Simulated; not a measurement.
in.yaml

```yaml
crystal:
  periodic: [false, false, false]
  atoms:
    - {symbol: Cl, position_ang: [0.058311, -0.187693, 1.150247]}
    - {symbol: C, position_ang: [-0.106564, 1.012380, -0.196538]}
    - {symbol: Si, position_ang: [-0.029943, -0.266175, -1.372704]}
    - {symbol: H, position_ang: [0.053165, 1.955023, 0.132867]}
basis:
  gaussian: {orbitals: cc-pVDZ}
magnetization: {spin_polarized: false}
correlation: {method: ccsd, electrons: outside_noble_gas, diis_vectors: 12}
output: {forces: true}
```

```sh
$ dft run in.yaml --threads 1 --pin off --events-out ev --progress --plain --max-ram 2393MiB
```

The program prints:

```
555 factors; integrals over basis functions are off by at most 1.2e-3 eV
mean field evaluation 1: about -21407.8716 eV, gradient 2.0e1 eV
mean field evaluation 2: about -21407.9369 eV, gradient 1.9e1 eV
mean field evaluation 4: about -21409.2734 eV, gradient 2.6e0 eV
mean field evaluation 8: about -21409.3084 eV, gradient 2.1e-1 eV
mean field evaluation 16: about -21407.8734 eV, gradient 1.9e1 eV
mean field -21409.30913931 eV, -786.7775991188 hartree, gradient 1.5e-6 eV, S^2 0.000000; 0 other end points of the search recorded, 0 dependent functions left out; unrestricted orbitals would lower it
11 core orbitals not correlated: weight in the atoms' cores, before any rotation towards them, 1.000 or more for the frozen orbitals, at most 0.000 for the correlated occupied ones
reference -21409.30913931 eV, -786.7775991188 hartree; 8, 8 occupied and 36, 36 virtual orbitals, 555 factors
second order -9.52246342 eV of doubles, -0.00000000 eV of singles
cycle   1  -9.97009956 eV  change   -4.5e-1 eV  update   9.6e-2
cycle   2  -10.31000423 eV  change   -3.4e-1 eV  update   3.4e-2
cycle   3  -10.39637594 eV  change   -8.6e-2 eV  update   1.9e-2
cycle   4  -10.39092520 eV  change    5.5e-3 eV  update   5.9e-3
cycle   5  -10.39230758 eV  change   -1.4e-3 eV  update   2.9e-3
cycle   6  -10.39267853 eV  change   -3.7e-4 eV  update   1.0e-3
cycle   7  -10.39244355 eV  change    2.3e-4 eV  update   3.8e-4
cycle   8  -10.39249865 eV  change   -5.5e-5 eV  update   1.5e-4
cycle   9  -10.39247709 eV  change    2.2e-5 eV  update   7.7e-5
cycle  10  -10.39246542 eV  change    1.2e-5 eV  update   4.2e-5
cycle  11  -10.39248004 eV  change   -1.5e-5 eV  update   2.2e-5
cycle  12  -10.39248207 eV  change   -2.0e-6 eV  update   9.1e-6
cycle  13  -10.39247916 eV  change    2.9e-6 eV  update   3.4e-6
the calculation of the forces begins
Total energy: -21419.70161847 eV, -787.1595156837 hartree
Atom 0 at     0.058311    -0.187693     1.150247 Å, force    -0.016604    -0.447304     0.901674 eV/Å
Atom 1 at    -0.106564     1.012380    -0.196538 Å, force    -0.091121    -3.294017    -1.489332 eV/Å
Atom 2 at    -0.029943    -0.266175    -1.372704 Å, force    -0.176088     0.135342    -0.429654 eV/Å
Atom 3 at     0.053165     1.955023     0.132867 Å, force     0.283813     3.605979     1.017313 eV/Å
Dipole moment:     0.050715     0.118664    -0.174066 e Å
```

Forces (eV/Å):
```
Cl  -0.017 -0.447  0.902
C   -0.091 -3.294 -1.489
Si  -0.176  0.135 -0.430
H    0.284  3.606  1.017
```

Ran on 1 thread of Arm Neoverse N1, shared host: 3.5 s wall, 0.19 GiB peak host memory.
